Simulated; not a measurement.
# What it costs to change the join: bcc Mo (0 0 1) on polar orthorhombic HfO2 (1 0 0)

Periodic stacks without vacuum, bcc Mo (0 0 1) on polar orthorhombic HfO2 (1 0 0); both interfaces of a cell carry the change. As cut, the substrate ends in O and O planes and the film in Mo and Mo planes. The unchanged cell holds 22 O per 10 Hf, more than HfO2 has, so the vacancies take oxygen from an oxygen-rich slab. All cells share the in-plane lattice within 0.1 %; atoms, period and the film's lateral shift were relaxed first with the CHGNet potential, then at PBE, once from one start each, so registries can end apart. The unchanged cell is such a single relaxation too: if a lower arrangement of it exists, the changes cost more than shown.

Plane-wave PAW runs of the program, PBE at 420 eV, without spin–orbit coupling or a Hubbard term. The stacks are run without spin polarisation. The cells are models built for this series, cut from the relaxed bulk crystals, not measured interface structures.

| cell | atoms gained or lost | period at the end (Å) | total energy (eV) | energy per atom added, swapped in or removed (eV) |
|---|---|---|---|---|
| unchanged | – | 24.16 | -488169.158 | – |
| 2 H added at each interface | +4 H | 24.29 | -488233.922 | -0.32 |
| one O vacancy in the substrate about 2 Å from each interface | −2 O | 24.08 | -487029.847 | +4.69 |
| one O vacancy in the substrate at each interface | −2 O | 24.18 | -487032.411 | ? |

References, each relaxed at the same level, per atom: H from H2 molecule in a box, -15.872 eV; O from O2 molecule in a box, -564.968 eV. O2 is the spin-polarised triplet, which PBE overbinds. Gases are single molecules in a box, without zero-point energy.

Work out the missing value, for «one O vacancy in the substrate at each interface», and say where it stands among the rows.

[-487032.411 − (-488169.158) + 2 × (-564.968)] / 2 = +3.41 eV, number 2 of 3 from the lowest. A positive value means that the change costs energy against the references at 0 K, at PBE.
